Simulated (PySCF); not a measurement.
**Basis set benchmark on one molecule**

Molecule: `InChI=1S/C3H7F/c1-2-3-4/h2-3H2,1H3`.

Geometry (Å), atoms numbered from 1 in this order:
```xyz
11

C    -1.268   -0.220   -0.045
C    -0.006    0.618    0.076
C     1.259   -0.209    0.048
F     1.344   -0.916   -1.129
H    -1.362   -0.927    0.795
H    -2.170    0.410   -0.055
H    -1.252   -0.807   -0.974
H     0.041    1.353   -0.745
H    -0.010    1.200    1.013
H     1.273   -0.934    0.882
H     2.154    0.431    0.133
```

Geometry PBE0-D3(BJ)/def2-SVP throughout; GIAO in PySCF 2.14.0 with density-fitted response routines, gas phase, one conformer, non-relativistic; equivalent atoms averaged; functional PBE0.

Reference values (measured; solution, not stated per compound (mostly CDCl3 or CCl4); Pretsch, Buehlmann, Badertscher, Structure Determination of Organic Compounds, 4th ed. (2009)): δ(C3) = 85.2 ppm, δ(C2) = 23.6 ppm, δ(C1) = 9.2 ppm, δ(H10/H11) = 4.30 ppm, δ(H8/H9) = 1.68 ppm, δ(H5/H6/H7) = 0.97 ppm. Computed shifts are taken against TMS, calculated as an isolated molecule at each level.

Question: How do the basis sets STO-3G, 6-31G, pcSseg-0, 6-31G*, def2-SVP, cc-pVDZ, pcSseg-1, 6-311+G(2d,p), aug-cc-pVDZ, def2-TZVP, IGLO-III, cc-pVTZ, pcSseg-2 perform against the reference? Times are CPU seconds on shared hosts with different chips, so compare them loosely.

Answer: 
```tsv
basis set	functions	C3	C2	C1	H10/H11	H8/H9	H5/H6/H7	mean abs. error C	mean abs. error H	core-s
STO-3G	27	59.6	23.8	18.6	1.95	0.90	0.78	11.7	1.11	2.2
6-31G	50	79.6	25.2	12.4	4.47	1.61	1.23	3.5	0.17	4.1
pcSseg-0	50	87.4	26.2	13.3	4.55	1.51	1.27	3.0	0.24	1.6
6-31G*	70	79.3	24.9	11.9	4.40	1.51	1.08	3.3	0.13	5.7
def2-SVP	91	80.1	24.5	11.3	4.14	1.31	0.93	2.7	0.19	7
cc-pVDZ	91	81.0	27.8	12.7	4.24	1.39	0.98	4.0	0.12	3
pcSseg-1	103	84.9	27.2	11.9	4.38	1.44	1.09	2.2	0.15	7.2
6-311+G(2d,p)	150	83.6	27.2	10.9	4.34	1.56	1.02	2.3	0.07	17
aug-cc-pVDZ	155	81.0	27.9	11.5	4.46	1.64	1.10	3.6	0.11	6
def2-TZVP	166	85.5	27.8	11.7	4.32	1.56	1.02	2.3	0.06	22
IGLO-III	210	87.1	28.4	11.8	4.37	1.58	1.04	3.1	0.08	8.6
cc-pVTZ	218	84.8	27.4	11.7	4.31	1.54	1.02	2.2	0.07	9.4
pcSseg-2	242	87.9	28.7	12.0	4.34	1.56	1.04	3.5	0.08	36
```

For ¹³C the closest is pcSseg-1 (2.2 ppm, with cc-pVTZ, 6-311+G(2d,p), def2-TZVP practically level) and the furthest STO-3G (11.7 ppm).

For ¹H the closest is def2-TZVP (0.06 ppm, with cc-pVTZ, 6-311+G(2d,p), pcSseg-2, IGLO-III practically level) and the furthest STO-3G (1.11 ppm). Where a smaller basis beats a larger one, errors probably cancel; the largest sets show where the functional converges. One molecule is a small sample, and vibrational and solvent effects are absent from the calculation.

A small basis that lands close on one nucleus may do so by chance; judge by the trend and by all nuclei.

Hardware for the timed runs behind this: one thread of AMD EPYC 9R45 or Intel Xeon Platinum 8488C (where recorded). Some machines were shared with other jobs.
